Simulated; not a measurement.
Born–Oppenheimer molecular dynamics of C$_{2}$H$_{3}$S (6 atoms, charge 1, multiplicity 1). It starts from a relaxed structure.

All numbers below come from an electronic-structure code, UKS BLYP-D4/STO-3G.

```json
{
 "ensemble": "NVT, Langevin thermostat",
 "time step": "0.5 fs",
 "steps asked": "266",
 "set temperature": "700 K",
 "friction": "0.005 /fs",
 "seed": "252275"
}
```

Frames 2.5 fs apart, positions in Å, forces in eV/Å.

Velocities at 85.0 fs (Å/ps):

```
C -4.57 -0.11 0.48
C -7.25 0.27 -6.43
S 1.67 -2.00 2.62
H 14.73 14.93 -1.10
H 10.98 6.43 33.51
H -2.20 -2.03 -33.64
```

```xyz
6
Properties=species:S:1:pos:R:3:forces:R:3 time_fs=85.0 energy_less_start_eV=0.169 T=315
C -0.658 -0.062 -0.736 0.06 1.42 0.15
C 0.224 -0.246 0.245 0.07 -1.04 -0.69
S 1.298 -0.783 1.418 -0.75 0.10 -0.26
H -1.220 0.940 -0.742 0.30 -0.71 -0.04
H -0.795 -0.676 -1.688 0.09 -0.09 0.86
H 2.452 -0.392 0.736 0.23 0.33 -0.03
6
Properties=species:S:1:pos:R:3:forces:R:3 time_fs=87.5 energy_less_start_eV=0.230 T=207
C -0.671 -0.059 -0.734 0.28 2.43 1.59
C 0.206 -0.247 0.231 1.22 -1.45 0.99
S 1.301 -0.788 1.423 -0.55 0.75 -1.55
H -1.178 0.953 -0.738 -0.13 -0.30 -0.19
H -0.768 -0.673 -1.607 -0.43 -1.41 -1.40
H 2.444 -0.388 0.658 -0.41 -0.02 0.57
6
Properties=species:S:1:pos:R:3:forces:R:3 time_fs=90.0 energy_less_start_eV=0.227 T=255
C -0.681 -0.047 -0.726 0.54 0.02 -0.16
C 0.195 -0.257 0.223 1.79 -1.57 1.94
S 1.304 -0.794 1.424 -0.84 0.94 -1.98
H -1.141 0.945 -0.740 -0.86 0.93 -0.36
H -0.763 -0.739 -1.597 -0.41 -0.21 -0.09
H 2.405 -0.376 0.616 -0.23 -0.10 0.65
6
Properties=species:S:1:pos:R:3:forces:R:3 time_fs=92.5 energy_less_start_eV=0.239 T=250
C -0.691 -0.037 -0.723 0.54 -1.03 -1.09
C 0.193 -0.277 0.223 1.11 -1.17 1.50
S 1.308 -0.797 1.422 -1.50 0.66 -1.45
H -1.139 0.980 -0.766 -0.52 0.21 -0.36
H -0.788 -0.826 -1.593 -0.27 1.24 1.24
H 2.350 -0.363 0.613 0.64 0.09 0.16
6
Properties=species:S:1:pos:R:3:forces:R:3 time_fs=95.0 energy_less_start_eV=0.200 T=363
C -0.700 -0.033 -0.727 0.79 -0.10 0.19
C 0.198 -0.306 0.230 -0.31 -0.34 0.12
S 1.309 -0.800 1.418 -1.46 0.40 -0.90
H -1.165 1.022 -0.806 0.23 -1.19 -0.10
H -0.841 -0.860 -1.532 -0.23 1.09 0.75
H 2.334 -0.343 0.620 0.97 0.14 -0.06
6
Properties=species:S:1:pos:R:3:forces:R:3 time_fs=97.5 energy_less_start_eV=0.146 T=392
C -0.705 -0.033 -0.727 1.61 0.61 2.19
C 0.204 -0.337 0.235 -1.43 0.45 -1.05
S 1.308 -0.801 1.411 -0.65 0.40 -0.70
H -1.181 1.000 -0.854 0.31 -0.80 0.19
H -0.934 -0.840 -1.435 -0.40 -0.55 -0.80
H 2.356 -0.324 0.622 0.57 -0.10 0.17
6
Properties=species:S:1:pos:R:3:forces:R:3 time_fs=100.0 energy_less_start_eV=0.115 T=432
C -0.703 -0.033 -0.715 1.43 -1.34 1.54
C 0.203 -0.364 0.233 -1.45 0.81 -1.21
S 1.304 -0.800 1.403 0.04 0.43 -0.56
H -1.186 0.946 -0.886 -0.09 0.65 0.25
H -1.054 -0.857 -1.379 0.01 -0.22 -0.35
H 2.392 -0.325 0.626 0.06 -0.33 0.33
6
Properties=species:S:1:pos:R:3:forces:R:3 time_fs=102.5 energy_less_start_eV=0.142 T=382
C -0.698 -0.038 -0.696 -0.48 -2.27 -0.36
C 0.193 -0.387 0.224 -0.30 0.68 -0.38
S 1.298 -0.800 1.395 0.05 0.33 -0.27
H -1.181 0.934 -0.904 0.04 0.73 0.33
H -1.175 -0.889 -1.340 0.85 0.86 0.56
H 2.430 -0.359 0.659 -0.16 -0.34 0.12
6
Properties=species:S:1:pos:R:3:forces:R:3 time_fs=105.0 energy_less_start_eV=0.157 T=412
C -0.696 -0.056 -0.678 -2.30 -0.50 -1.57
C 0.179 -0.405 0.213 1.56 0.13 1.10
S 1.294 -0.800 1.391 -0.40 0.21 0.00
H -1.157 0.951 -0.902 0.46 0.00 0.49
H -1.258 -0.865 -1.275 0.78 0.38 0.22
H 2.457 -0.431 0.686 -0.10 -0.22 -0.24
6
Properties=species:S:1:pos:R:3:forces:R:3 time_fs=107.5 energy_less_start_eV=0.184 T=365
C -0.704 -0.079 -0.666 -2.01 1.07 -1.13
C 0.172 -0.424 0.205 2.69 -0.26 1.90
S 1.290 -0.802 1.387 -0.74 0.12 0.31
H -1.098 0.955 -0.866 0.30 0.13 0.30
H -1.299 -0.833 -1.192 -0.28 -0.94 -0.85
H 2.474 -0.519 0.699 0.05 -0.13 -0.53
6
Properties=species:S:1:pos:R:3:forces:R:3 time_fs=110.0 energy_less_start_eV=0.123 T=475
C -0.727 -0.099 -0.657 -1.28 0.81 -0.51
C 0.176 -0.441 0.202 2.16 -0.23 1.27
S 1.287 -0.802 1.384 -0.39 0.10 0.43
H -1.033 0.966 -0.820 0.02 0.13 0.04
H -1.348 -0.856 -1.153 -0.36 -0.67 -0.78
H 2.492 -0.607 0.684 -0.15 -0.14 -0.45
6
Properties=species:S:1:pos:R:3:forces:R:3 time_fs=112.5 energy_less_start_eV=0.093 T=614
C -0.758 -0.116 -0.649 -0.47 -0.40 0.11
C 0.194 -0.457 0.205 0.02 0.17 -0.61
S 1.286 -0.804 1.378 0.60 -0.03 0.61
H -0.960 0.996 -0.770 -0.22 -0.53 -0.19
H -1.409 -0.920 -1.158 0.61 0.92 0.18
H 2.505 -0.711 0.639 -0.53 -0.14 -0.10
```

Of the whole run (133 fs, mean temperature of the second half 387 K): The mean temperature of the second half is 45 % below the set value. A run of 0.13 ps of so small a system gives no equilibrium averages. Limits of this set-up: minimal basis, the dipole of an ion depends on the origin.

Time of the run: 4.5 min on 1 thread of Arm Neoverse V1 (shared host), peak memory 0.18 GiB.
